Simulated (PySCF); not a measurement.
A species of formula C7H6N2 has this rotational fingerprint, computed with CAM-B3LYP/def2-SVPD in PySCF (dipole) on a GFN2-xTB geometry, gas phase:

* Rotational constants: A = 7469, B = 615.2, C = 570.4 MHz
* Dipole components: |μa| = 2.90 D, |μb| = 1.11 D, |μc| = 0.02 D
* Inertial defect: -3.12 u·Å²
* κ: -0.99

Question: Which candidate fits, each taken in the one conformer that was computed?
A. `c1ccn2cncc2c1`
B. 6-methylpyridine-2-carbonitrile (`c1(C#N)cccc(n1)C`)
C. ABN (`N#Cc1ccc(N)cc1`)
D. `[H]/[N:6]=[C:5]([C:4]#[C:3][C:2]#[CH:1])/[CH:7]=[N:8]\[CH3:9]` with C4–C5–C7–N8 -179°
E. `C(c1cncnc1)#CC`

Answer: D. It is [H]/N=C(C#CC#C)/C=N\C, a near-prolate asymmetric top. The candidates at the same level (rigid rotor, commonest isotopes):

```
               SMILES  A (MHz)  B (MHz)  C (MHz)  μa (D)  μb (D)  μc (D)  Δ (u·Å²)  point group                        rotor
       Cc1cccc(C#N)n1     3329     1288    934.1    5.13    3.03    0.00     -3.13           Cs               asymmetric top
         CC#Cc1cncnc1     5945    847.0    744.8    3.35    0.00    0.00     -3.17      near Cs  near-prolate asymmetric top
[H]/N=C(C#CC#C)/C=N\C     7469    615.2    570.4    2.90    1.11    0.02     -3.12            –  near-prolate asymmetric top
       N#Cc1ccc(N)cc1     5627     1009    856.1    6.90    0.00    0.66     -0.20     near C2v  near-prolate asymmetric top
        c1ccn2cncc2c1     4114     1708     1207    3.39    0.87    0.00      0.00           Cs               asymmetric top
```

`c1ccn2cncc2c1` has B 178 % too high; `Cc1cccc(C#N)n1` has B 109 % too high; `N#Cc1ccc(N)cc1` has B 64 % too high; `CC#Cc1cncnc1` has B 38 % too high. No structure here is proved a minimum.

Run times: 5 timed runs behind this (TDDFT CAM-B3LYP/def2-SVPD; inputs of 15 atoms) took 38 to 88 s of wall time each (median 52 s), on one thread (processor not recorded).
